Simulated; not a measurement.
Input file for the program: R-PBE0/def2-TZVPPD on C2H4 (SMILES C=C) with ghost functions, monomers drawn apart or pushed together. Files ending in .json are basis or fitting sets from the Basis Set Exchange.

Input:
```yaml
crystal:
  periodic: [false, false, false]
  atoms:
    - {symbol: C, position_ang: [0.72255759, 0.10536951, 0.54328835]}
    - {symbol: C, position_ang: [-0.56149168, -0.21801594, 0.49865039]}
    - {symbol: H, position_ang: [1.31211242, 0.21835379, -0.35854265]}
    - {symbol: H, position_ang: [1.23772250, 0.27087242, 1.48170338]}
    - {symbol: H, position_ang: [-1.15372802, -0.33155841, 1.39853380]}
    - {symbol: H, position_ang: [-1.07401047, -0.38261182, -0.44149369]}
basis:
  gaussian:
    orbitals: def2-TZVPPD.json
    ghost_atoms:
      - {symbol: C, position_ang: [-0.23038366, 0.69027751, 3.99373592]}
      - {symbol: C, position_ang: [0.09232289, -0.59366389, 4.04578936]}
      - {symbol: H, position_ang: [-0.33030218, 1.21648359, 3.05217475]}
      - {symbol: H, position_ang: [-0.40819462, 1.26872977, 4.89230488]}
      - {symbol: H, position_ang: [0.19145059, -1.11722528, 4.98903060]}
      - {symbol: H, position_ang: [0.27057623, -1.17479959, 3.14915906]}
hamiltonian:
  xc: {name: PBE0}
scf: {lower_state_search: off}
```

Program output:

```
WARN dft: RAYON_NUM_THREADS=2 ignored (pool sized by the plan → 2); use --threads N
Functional definition: PBE0
these checks for a lower state are left out or cut short: stability, starts, cluster_reference, orbital_swaps, neighbouring_geometries, increment
integrals: 0.16 GiB planned
1104 factors; their error is unknown
mean field: 1.66 GiB planned
mean field evaluation 1: about -2131.6186 eV, gradient 4.5e1 eV
mean field evaluation 2: about -2130.6843 eV, gradient 4.7e1 eV
mean field evaluation 4: about -2136.4707 eV, gradient 2.7e-1 eV
mean field evaluation 8: about -2136.4674 eV, gradient 4.5e-1 eV
mean field evaluation 16: about -2136.4676 eV, gradient 3.8e-7 eV
mean field -2136.46762642 eV, -78.5137371213 hartree, gradient 5.6e-7 eV, S^2 0.000000; 0 other end points of the search recorded, 0 dependent functions left out
reference -2136.46765337 eV, -78.5137381117 hartree; 8, 8 occupied and 276, 276 virtual orbitals, 1104 factors
Total energy: -2136.46765337 eV, -78.5137381117 hartree
Checks for a lower state left out: stability, starts, cluster_reference, orbital_swaps, neighbouring_geometries, increment
```

The calculation finished and met its thresholds.

Cost: around 5 core-seconds (rough).
